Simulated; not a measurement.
Zinc-blende AlP, treated with r²SCAN (plane waves, PAW).

Run with plane-wave cutoff 600 eV, 12×12×12 k mesh, finite displacements, scalar-relativistic PAW data made under PBE.

Computed at the level's own relaxed cell.

Space group F-43m (No. 216); a = b = c = 5.478 Å, α = β = γ = 90.00°

```tsv
atom	site	symmetry	x	y	z
Al	4a	-43m	0.0000	0.0000	0.0000
P	4c	-43m	0.2500	0.2500	0.2500
```
(The calculation used a cell of 2 atoms; values per cell refer to that cell.)

Harmonic phonon frequencies (cm⁻¹; i marks an imaginary mode; at Γ without the LO shift):

| q point | frequencies |
|---|---|
| Γ | 0 0 0 440 440 440 |
| X | … |
| L | … |

Problem. What belongs in the gaps?

Solution. 
- X, frequencies: 155 155 361 411 411 418
- L, frequencies: 114 114 348 404 425 425

With the long-range field the LO mode at Γ lies at 500 cm⁻¹.

No imaginary mode appears at these points.
